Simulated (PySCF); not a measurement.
Geometries of 4 isomers of C4H8F2, from PBE0-D3(BJ)/def2-SVP geometry optimisation, gas phase (PySCF). One conformer each, no zero-point energy, no frequencies.

Question: Which is lowest in electronic energy at this level?
A.
```xyz
14
angstrom
C      1.890    0.388   -0.226
C      0.457    0.630    0.218
C     -0.407   -0.619    0.138
C     -1.845   -0.374    0.510
F     -2.404    0.522   -0.341
F     -2.555   -1.522    0.415
H      2.491    1.307   -0.164
H      2.382   -0.375    0.398
H      1.929    0.034   -1.269
H     -0.001    1.418   -0.403
H      0.449    1.015    1.253
H     -0.019   -1.408    0.802
H     -0.404   -1.032   -0.885
H     -1.967    0.019    1.536
```
B.
```xyz
14
angstrom
C      1.919   -0.287    0.129
C      0.440   -0.580    0.314
C     -0.455    0.495   -0.269
C     -1.936    0.260   -0.113
F     -0.173    0.635   -1.598
F     -0.140    1.693    0.307
H      2.534   -1.083    0.571
H      2.171   -0.210   -0.938
H      2.191    0.664    0.609
H      0.167   -1.535   -0.163
H      0.191   -0.676    1.383
H     -2.227   -0.677   -0.606
H     -2.203    0.205    0.951
H     -2.480    1.094   -0.577
```
C.
```xyz
14
angstrom
C      1.912   -0.061    0.152
C      0.474    0.352    0.348
F      0.343    1.687    0.012
C     -0.505   -0.473   -0.470
C     -1.905    0.091   -0.480
F     -0.052   -0.563   -1.772
H      2.180    0.028   -0.910
H      2.576    0.581    0.747
H      2.062   -1.105    0.464
H      0.181    0.254    1.410
H     -0.500   -1.497   -0.052
H     -2.321    0.119    0.538
H     -1.887    1.114   -0.880
H     -2.557   -0.530   -1.109
```
D.
```xyz
14
angstrom
C      0.219    1.346   -0.564
C      0.327   -0.131   -0.206
C     -0.875   -0.937   -0.683
C      0.528   -0.297    1.286
F      0.700   -1.603    1.601
F     -0.560    0.143    1.966
H     -0.673    1.793   -0.100
H      1.099    1.915   -0.223
H      0.138    1.477   -1.652
H      1.241   -0.545   -0.667
H     -0.987   -0.854   -1.774
H     -1.799   -0.567   -0.215
H     -0.765   -2.000   -0.427
H      1.406    0.262    1.660
```

Answer: B. That is `CCC(C)(F)F` (CH3CH2CF2CH3), 5.1 kcal/mol below the next.

```json
{"SMILES": "CCC(C)(F)F", "atoms numbered as above": "[CH3:1][CH2:2][C:3]([CH3:4])([F:5])[F:6]", "E (Eh)": "-356.30680", "relative (kcal/mol)": "0.0", "relative (kJ/mol)": "0.0", "dipole (D)": "2.11"}
{"SMILES": "CC(C)C(F)F", "atoms numbered as above": "[CH3:1][CH:2]([CH3:3])[CH:4]([F:5])[F:6]", "E (Eh)": "-356.29868", "relative (kcal/mol)": "5.1", "relative (kJ/mol)": "21.3", "dipole (D)": "2.00"}
{"SMILES": "CCCC(F)F", "atoms numbered as above": "[CH3:1][CH2:2][CH2:3][CH:4]([F:5])[F:6]", "E (Eh)": "-356.29631", "relative (kcal/mol)": "6.6", "relative (kJ/mol)": "27.5", "dipole (D)": "2.14"}
{"SMILES": "C[C@@H](F)[C@@H](C)F", "atoms numbered as above": "[CH3:1][C@@H:2]([F:3])[C@@H:4]([CH3:5])[F:6]", "E (Eh)": "-356.28830", "relative (kcal/mol)": "11.6", "relative (kJ/mol)": "48.6", "dipole (D)": "2.31"}
```

As drawn, the lowest has two fluorines on one carbon, which the highest lacks.

Run times: 4 timed runs behind this (PBE0-D3(BJ)/def2-SVP geometry optimisation; inputs of 14 atoms) needed 21 to 40 s of wall time each, on one thread of Arm Neoverse V1 (where recorded). Some hosts were shared with other jobs, which can slow a run.
